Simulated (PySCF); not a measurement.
Vertical excitation energies

2-chlorothiazole, C3H2ClNS.
Z-matrix (Å and degrees, PBE0-D3(BJ)/def2-SVP geometry), rows numbered from 1:
```
Cl
C   1  1.7090
N   2  1.2882  1  124.32
C   3  1.3660  2  110.40  1  -179.97
C   4  1.3671  3  115.86  2     0.03
S   5  1.7212  4  109.70  3    -0.01
H   4  1.0911  3  119.48  2  -179.95
H   5  1.0888  4  128.75  3  -179.95
```

Method used: PySCF, TDDFT B3LYP/def2-SVPD, vertical, gas phase, core orbitals frozen in the response.

```
state  E (eV)  ν̃ (cm⁻¹)       f  |μ| (D)  symmetry  main configurations (H = HOMO, L = LUMO)
   S1    5.26      42460   0.129     2.54        A′                                 H→L (94%)
   S2    5.50      44370  0.0003     0.11         –                               H-1→L (94%)
   S3    5.56      44860  0.0000     0.02         –                               H→L+1 (93%)
   S4    6.22      50150   0.029     1.11        A′                  H-2→L (72%), H→L+3 (20%)
   S5    6.25      50380  0.0000     0.04         –                               H→L+2 (96%)
   S6    6.59      53180  0.0049     0.44        A″                               H→L+4 (98%)
```

The lowest singlet comes at 235 nm (508 kJ/mol) in the ultraviolet; it is of moderate strength; its leading configuration is HOMO→LUMO (94%). The lowest level is also the most intense of those listed (f = 0.129). Löwdin shares by element: HOMO carbon 61%, chlorine 18% (atoms not listed hold the other 22%); LUMO carbon 42% or more, sulfur 24%, nitrogen 14% (atoms not listed hold the other 20%). Weighted by f, the mean energy of these states is 5.47 eV. The listed states span 1.33 eV, and the widest gap between neighbours is 0.66 eV (S3 to S4). Orbital energies (eV): HOMO-3 -9.26, HOMO-2 -8.44, HOMO-1 -8.30, HOMO -7.12, LUMO -1.44, LUMO+1 -0.43, LUMO+2 0.14. Symmetry labels in Cs follow from the direction of the transition dipole and are given only for states with f of 0.002 or more. Only the lowest 6 singlets were computed, as vertical energies without vibronic structure.

Timing: the TDDFT B3LYP/def2-SVPD run behind this (8 atoms in its input) took 17 s (wall time) on one thread (processor not recorded).
